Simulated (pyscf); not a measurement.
Routes from Cl–Si(Cl)(Cl)–Cl (SMILES Cl[Si](Cl)(Cl)Cl) + Cl• (SMILES [Cl])

Candidate steps break at most two bonds and form at most two. Each was searched with GFN2-xTB (tblite) first. Optimised with ωB97X-D3(BJ)/def2-SVP in PySCF. Energies: ωB97M-D3(BJ)/def2-TZVP, kcal/mol, from the separated reactants, doublet surface; ΔG‡ with ideal gas, 1 atm, RRHO with modes under 100 cm⁻¹ raised to 100, one conformer, R ln 2 for chiral ones without a mode under 150 cm⁻¹.

| products | type | ΔE‡ | ΔE | ΔG‡ 298 K | ΔG‡ 900 K | ν‡ (cm⁻¹) |
|---|---|---|---|---|---|---|
| Cl• + Cl–Si(Cl)(Cl)–Cl | substitution at Si | 22.6 | 0.0 | 29.4 | 44.5 | 457i |
| Cl–Cl + Cl–Si•(Cl)–Cl | atom transfer | 61.7 | +52.7 | 66.7 | 78.4 | 883i |

Plain bond fissions and candidates not yet searched are not listed, and one of them may be faster. Each barrier is that of the saddle found; lower ones may exist. Left out: orbital degeneracy and the spin-orbit lowering of Cl.
